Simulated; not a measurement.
**H₃S+ (singlet): inputs that go wrong at distance S1–H2 = 1.231 Å**

3 inputs are run for H₃S+ (singlet) as typed; the log has to tell whether the result can be used and what must change.

Program: an electronic-structure code, Gaussian basis. Level of theory: the settings change from run to run. These are calculated values, not measurements.

13 further runs of the same task are left out: 12 that didn't finish, 1 set aside as unsound or not needed.

**1. The system**

The geometry derives from a PBE0/def2-TZVP stationary point (not a proven minimum). One bond is set to the value named and the two fragments are kept rigid.

4 atoms, charge 1, spin multiplicity 1.

Atoms are counted from 1 here; the program's logs count them from 0.

Bond lengths: S1–H2 1.231 Å, S1–H3 1.357 Å, S1–H4 1.357 Å. Angles: H2–S1–H3 94.1°, H2–S1–H4 94.1°, H3–S1–H4 94.1°.

**2. Try 1**

in.yaml

```yaml
crystal:
  periodic: [false, false, false]
  atoms:
    - {symbol: S, position_ang: [0.003422, 0.000039, -0.060504]}
    - {symbol: H, position_ang: [1.040216, 0.011063, 0.603045]}
    - {symbol: H, position_ang: [-0.585126, 0.987494, 0.660909]}
    - {symbol: H, position_ang: [-0.563945, -0.999794, 0.660829]}
basis:
  gaussian: {orbitals: cc-pVDZ}
total_charge: 1
correlation: {method: sc_nevpt2, electrons: valence, active_space: {window: {electrons: 2, orbitals: 2}, states: [{multiplicity: 1, weights: [1, 1]}], root: 2}}
scf: {lower_state_search: off}
```

The run is started by

```console
> dft run in.yaml --threads 1 --pin off --events-out ev --progress --plain --max-ram 2393MiB
```

Output:

```text
Error: the active space averages no state 2, counted from zero
```

Run time: 0.12 s. Hardware: 1 thread of AMD EPYC, shared host.

**Diagnosis.** The run was refused. The root asked for lies beyond the states averaged. To mend it, average more states or name a lower root.

**3. Try 2**

in.yaml

```yaml
crystal:
  periodic: [false, false, false]
  atoms:
    - {symbol: S, position_ang: [0.003422, 0.000039, -0.060504]}
    - {symbol: H, position_ang: [1.040216, 0.011063, 0.603045]}
    - {symbol: H, position_ang: [-0.585126, 0.987494, 0.660909]}
    - {symbol: H, position_ang: [-0.563945, -0.999794, 0.660829]}
basis:
  gaussian: {orbitals: cc-pVDZ}
total_charge: 1
correlation: {method: sc_nevpt2, electrons: all, active_space: {window: {electrons: 2, orbitals: 2}, places: [1, 2]}}
```

Same command.

Output:

```text
Error: invalid value for `correlation.active_space`: name one of window, places and ras
```

Run time: 0.13 s. Hardware: 1 thread of AMD EPYC, shared host.

**Diagnosis.** The run was refused. The active space is defined twice. To mend it, keep one definition.

**4. Try 3**

in.yaml

```yaml
crystal:
  periodic: [false, false, false]
  atoms:
    - {symbol: S, position_ang: [0.003422, 0.000039, -0.060504]}
    - {symbol: H, position_ang: [1.040216, 0.011063, 0.603045]}
    - {symbol: H, position_ang: [-0.585126, 0.987494, 0.660909]}
    - {symbol: H, position_ang: [-0.563945, -0.999794, 0.660829]}
basis:
  gaussian: {orbitals: cc-pVDZ}
total_charge: 1
magnetization: {spin_polarized: true, initial_magnetization: 1}
correlation: {method: ccsdt_q, electrons: valence}
scf: {lower_state_search: full}
```

Launched as before.

Output:

```text
Error: a molecule whose nuclei and cores have a total charge of 19 cannot have a net charge of 1 together with 1 unpaired electrons
```

Wall time 0.14 s (1 thread of AMD EPYC, shared host).

What is wrong: The run was refused. The number of unpaired electrons doesn't fit the electron count. To mend it, make charge and initial_magnetization agree.

**5. Summary**

| try | level | ended | cause | time |
| --- | --- | --- | --- | --- |
| 1 | NEVPT2(2,2)/cc-pVDZ | refused | the root asked for lies beyond the states averaged | 0.12 s |
| 2 | NEVPT2(2,2)/cc-pVDZ | refused | the active space is defined twice | 0.13 s |
| 3 | CCSDT(Q) on UHF/cc-pVDZ | refused | the number of unpaired electrons doesn't fit the electron count | 0.14 s |

3 refused.
